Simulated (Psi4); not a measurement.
# C3H5N (SMILES [C-]#[N+]CC) at MP3/cc-pVDZ

Aim: the vertical ionisation energy of C3H5N at MP3/cc-pVDZ, from 2 runs. 

The results are computed with Psi4 1.11.

2 further runs of the same task are left out: 2 set aside as unsound or not needed.

**1. The system as given**

C3H5N: 9 atoms, total charge 0, spin state singlet. As SMILES, `[C-]#[N+]CC`. Geometry: relaxed at PBE0-D4/def2-TZVP.

Bond lengths: C1–N2 1.165 Å, N2–C3 1.417 Å, C3–C4 1.518 Å, C3–H5 1.093 Å, C3–H6 1.093 Å, C4–H7 1.091 Å, C4–H8 1.091 Å, C4–H9 1.091 Å. Some angles: C1–N2–C3 178.6°, N2–C3–C4 111.8°, N2–C3–H5 108.0°, N2–C3–H6 108.0°, C4–C3–H5 110.8°, C4–C3–H6 110.8°, C3–C4–H7 110.8°, C3–C4–H8 110.8°, C3–C4–H9 109.7°, H5–C3–H6 107.3°.

**2. A single-point energy at MP3/cc-pVDZ**

File c3h5n.py:

```python
import psi4

psi4.set_memory('2200 MB')
psi4.set_num_threads(1)
psi4.core.set_output_file('psi4.out', False)

molecule = psi4.geometry("""
C      2.32937091     0.08830690    -4.28221388
N      1.62323695     0.47910226    -2.23480901
C      0.72217774     0.90723862     0.24938716
C     -1.36937114    -0.92458630     0.95325345
H      2.32026243     0.72988782     1.54611722
H      0.05533118     2.85928791     0.35757398
H     -0.69609952    -2.87064516     0.86543787
H     -2.97170771    -0.73121063    -0.32866117
H     -2.01316304    -0.53736252     2.87387659
units bohr
symmetry c1
no_reorient
no_com
""")

options = {'basis': 'cc-pVDZ', 'puream': True, 'e_convergence': 1e-09, 'd_convergence': 1e-08, 'scf_type': 'pk', 'num_frozen_docc': 4, 'mp_type': 'conv'}
psi4.set_options(options)

energy_value = psi4.energy('mp3')
print('E =', round(energy_value, 9))
```

The run is started by

```bash
$ python c3h5n.py
```

psi4.out (excerpt; [...] marks lines left out):

```text
[...]
  Running in c1 symmetry.
[...]
  Nuclear repulsion =  105.715644705190613
[...]
  Multiplicity = 1
[...]
  Nalpha       = 15
  Nbeta        = 15
[...]
    Number of basis functions: 81
[...]
   @RHF iter   1:  -170.87674861552881   -8.59090e-01   3.83246e-03 DIIS/ADIIS
[...]
   @RHF iter  12:  -170.94591818241656   -1.67688e-11   6.40500e-09 DIIS
[...]
    Orbital Energies [Eh]
    ---------------------
    Doubly Occupied:
       1A    -15.591597     2A    -11.306563     3A    -11.270473
       4A    -11.246424     5A     -1.272371     6A     -1.070300
       7A     -0.917111     8A     -0.731642     9A     -0.665855
      10A     -0.604116    11A     -0.555231    12A     -0.544669
      13A     -0.462391    14A     -0.461824    15A     -0.460506
[...]
  @RHF Final Energy:  -170.94591818241656
   => Energetics <=
    Nuclear Repulsion Energy =            105.7156447051906127
    One-Electron Energy =                -439.0009812942832923
    Two-Electron Energy =                 162.3394184066761454
    Total Energy =                       -170.9459181824165626
[...]
 Multipole Moments:
 ------------------------------------------------------------------------------------
     Multipole            Electronic (a.u.)      Nuclear  (a.u.)        Total (a.u.)
 ------------------------------------------------------------------------------------
 L = 1.  Multiply by 2.5417464519 to convert [e a0] to [Debye]
 Dipole X            :        -18.6759586           18.1503471           -0.5256116
 Dipole Y            :         -3.0483799            3.2294286            0.1810487
 Dipole Z            :         30.1330708          -28.8067582            1.3263126
 Magnitude           :                                                    1.4381069
[...]
	SCS-MP2 Total Energy (a.u.)        :  -171.49403985542395
	SOS-MP2 Total Energy (a.u.)        :  -171.49139855728868
[...]
	SOS-PI-MP2 Total Energy (a.u.)     :  -171.53335858612499
[...]
	MP2 Total Energy (a.u.)            :  -171.49932245169452
[...]
	SCS-MP3 Total Energy (a.u.)        :  -171.50140773473134
[...]
	MP3 Total Energy (a.u.)            :  -171.52879396892411
[...]
```

On the terminal:

```text
E = -171.528793969
```

Wall time 10 s (1 thread of Intel Xeon Platinum 8259CL at 2.50GHz (Skylake/Cascade Lake), shared host); peak memory 0.47 GiB.

**3. The doublet cation at the same level**

File run.py:

```python
import psi4

psi4.set_memory('2200 MB')
psi4.set_num_threads(1)
psi4.core.set_output_file('run.log', False)

geom = psi4.geometry("""
1 2
C      1.232650     0.046730    -2.266050
N      0.858980     0.253530    -1.182610
C      0.382160     0.480090     0.131970
C     -0.724640    -0.489270     0.504440
H      1.227830     0.386240     0.818170
H      0.029280     1.513070     0.189220
H     -0.368360    -1.519080     0.457970
H     -1.572560    -0.386940    -0.173920
H     -1.065320    -0.284360     1.520790
units angstrom
symmetry c1
""")

psi4.set_options({
    'basis': 'cc-pVDZ',
    'reference': 'uhf',
    'puream': True,
    'e_convergence': 1e-09,
    'd_convergence': 1e-08,
    'scf_type': 'pk',
    'num_frozen_docc': 4,
    'maxiter': 100,
    'mp_type': 'conv',
})

e_tot, wfn = psi4.energy('mp3', molecule=geom, return_wfn=True)
print(f'total energy {e_tot:.8f} hartree = {e_tot * 27.211386:.5f} eV')
```

The run is started by

```bash
$ python run.py
```

run.log (excerpt; [...] marks lines left out):

```text
[...]
  Running in c1 symmetry.
[...]
  Nuclear repulsion =  105.715644660212362
[...]
  Multiplicity = 2
[...]
  Nalpha       = 15
  Nbeta        = 14
[...]
    Number of basis functions: 81
[...]
   @UHF iter   1:  -170.44902830286873   -4.31370e-01   5.06944e-03 DIIS/ADIIS
[...]
   @UHF iter  19:  -170.58451644798072   -7.07701e-12   6.01915e-09 DIIS
[...]
   @S^2 Observed:                1.158972576E+00
[...]
  @UHF Final Energy:  -170.58451644798072
   => Energetics <=
    Nuclear Repulsion Energy =            105.7156446602123623
    One-Electron Energy =                -431.2305426336912433
    Two-Electron Energy =                 154.9303815254981487
    Total Energy =                       -170.5845164479807181
  UHF NO Occupations:
  HONO-2 :   13  A 1.8942162
  HONO-1 :   14  A 1.8938894
[...]
 Multipole Moments:
 ------------------------------------------------------------------------------------
     Multipole            Electronic (a.u.)      Nuclear  (a.u.)        Total (a.u.)
 ------------------------------------------------------------------------------------
 L = 1.  Multiply by 2.5417464519 to convert [e a0] to [Debye]
 Dipole X            :          4.0209744           -3.4250241            0.5959503
 Dipole Y            :          0.7740365           -0.5891335            0.1849031
 Dipole Z            :         -6.2772139            5.4722932           -0.8049207
 Magnitude           :                                                    1.0184513
[...]
	SCS-MP2 Total Energy (a.u.)        :  -171.07246770561215
	SOS-MP2 Total Energy (a.u.)        :  -171.06738751831151
[...]
	SOS-PI-MP2 Total Energy (a.u.)     :  -171.10453144679849
[...]
	MP2 Total Energy (a.u.)            :  -171.08262808021345
[...]
	SCS-MP3 Total Energy (a.u.)        :  -171.08081292694456
[...]
	MP3 Total Energy (a.u.)            :  -171.11600896554305
[...]
```

The script printed:

```text
total energy -171.11600897 hartree = -4656.30377 eV
```

Wall time 16 s (1 thread of Intel Xeon Platinum 8259CL at 2.50GHz (Skylake/Cascade Lake), shared host); peak memory 0.53 GiB.

**4. Summary of results**

At MP3/cc-pVDZ, 4 core orbitals frozen:

| quantity | value |
| --- | --- |
| singlet C3H5N: total energy | -171.52879 Eh |
| singlet C3H5N: HOMO energy (Hartree–Fock orbitals) | -12.53 eV |
| singlet C3H5N: LUMO energy (Hartree–Fock orbitals) | 4.48 eV |
| singlet C3H5N: HOMO–LUMO gap (Hartree–Fock orbitals) | 17.01 eV |
| singlet C3H5N: correlation energy (4 core orbitals frozen) | -582.9 mEh |
| doublet cation: total energy | -171.11601 Eh |
| doublet cation: HOMO energy (Hartree–Fock orbitals) (highest over α and β) | -18.94 eV |
| doublet cation: LUMO energy (Hartree–Fock orbitals) (lowest over α and β) | -7.10 eV |
| doublet cation: correlation energy (4 core orbitals frozen) | -531.5 mEh |
| doublet cation: ⟨S²⟩ of the reference determinant | 1.159 |
| vertical ionisation energy (to the doublet cation) | 11.232 eV |

What this shows: Removing an electron at fixed nuclei costs 11.23 eV (1084 kJ/mol). ⟨S²⟩ (doublet cation) is 1.16 where a pure doublet has 0.75: the reference is spin-contaminated.
